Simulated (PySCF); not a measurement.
Lewis adducts of Al(CH3)3. Isolated molecules, 0 K electronic values unless said otherwise. One relaxed conformer stands for each flexible species; it need not be the lowest. Strings in code marks are SMILES.

Computed with M06-2X/def2-TZVP // PBE0-D3(BJ)/def2-SVP (PySCF). All candidates: neutral, multiplicity 1. Delta-SCF ions had no search for a lower state. 

| Property | Value |
|---|---|
| vertical ionisation energy (Delta-SCF) | 13.66 eV |
| dipole moment | 3.07 D |
| HOMO–LUMO gap | 13.15 eV |

Question: Which member has these values?
A. `CO`
B. `COC`
C. `C#N`
D. [Al(CH3)3(CO)]

Answer: C, `C#N`. The others give `CO`: 11.04 eV, 1.70 D, 11.28 eV; [Al(CH3)3(CO)]: 9.49 eV, 1.82 D, 7.61 eV; `COC`: 10.16 eV, 1.23 D, 11.08 eV
